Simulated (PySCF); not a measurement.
Consider epifluorohydrin, `FC[C@@H]1CO1` (C3H5FO). Atom numbers as in the mapped SMILES `[F:1][CH2:2][C@@H:3]1[CH2:4][O:5]1`. These are map numbers, not IUPAC locants.

Computed at M06-2X/def2-TZVP // PBE0-D3(BJ)/def2-SVP with PySCF (density fitting, grid level 3). Thermal corrections: PBE0-D3(BJ)/def2-SVP frequencies, unscaled, ideal gas at 298.15 K and 1 bar, quasi-RRHO entropy.

Question: Rank these bonds by dissociation enthalpy, weakest first.
A. C3–H
B. F1–C2
C. C2–H

Answer: C (403 kJ/mol), A (432 kJ/mol), B (457 kJ/mol).

Not ranked, since the method can't order them against a listed neighbour: C2–C3 (403 kJ/mol), C4–H (435 kJ/mol).

Question: For C2–H, what are ΔE (electronic) and ΔG(298 K) of the homolysis?

Answer: ΔE = 434 and ΔG = 366 kJ/mol, beside ΔH = 403 kJ/mol. The radicals are `F[CH][C@@H]1CO1` and H•.

Note: the order of C2–H and C2–C3, of C3–H and C4–H is undecided: the gaps lie inside the method's error (some 10 kJ/mol, one structure a species).

The PySCF run behind this (10 atoms in its input) took 12 min of wall time on one thread of Intel Xeon 6975P-C, with a peak memory of 0.52 GiB. The host was shared with other jobs.
